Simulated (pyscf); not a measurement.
This saddle point was located with ωB97X-D3(BJ)/def2-SVP in PySCF.

```xyz
16

N     -0.7963     1.2533     1.4665
Si    -2.0702     0.1690     0.6118
N     -1.2620    -0.2460    -0.8138
N     -3.4900     1.0658     0.3307
H     -0.0716     0.6853     1.9526
H     -1.1906     1.9655     2.0909
H     -2.3836    -0.8034     1.6886
H     -0.2406    -0.3387    -0.8300
H     -1.7198    -0.7763    -1.5476
H     -3.6167     1.6535    -0.4857
H     -4.3304     0.9661     0.8871
Si     2.0837     0.2451     0.3194
H     -0.1286     1.6712     0.7784
H      3.1602     1.1223    -0.2949
H      1.7472    -0.6041    -0.9201
H      2.9459    -0.7710     1.0503
```
Charge 0, spin multiplicity 1.

Surface: singlet, charge 0. Lowest wavenumbers (cm⁻¹): 481i, 15, 91, 120, 162.

What reaction is this the transition state of?

H₂N–SiH(NH₂)–NH₂ + SiH₄ ⇌ H₂N–SiH(NH₂)–NH₂ + SiH₄, a four-centre exchange read from left to right: H–N, H–Si broken and H–N, H–Si formed. At ωB97M-D3(BJ)/def2-TZVP it lies +50.3 kcal/mol from the left side and +50.3 kcal/mol from the right (each side as separated species at their lowest minima found). The same reactants have a lower exit, to H₂N–SiH(NH₂)–NH–SiH₃ + H₂ (barrier +41.5 kcal/mol at ωB97M-D3(BJ)/def2-TZVP, against +50.3 kcal/mol here). One saddle was located; it need not be the lowest between these sides.
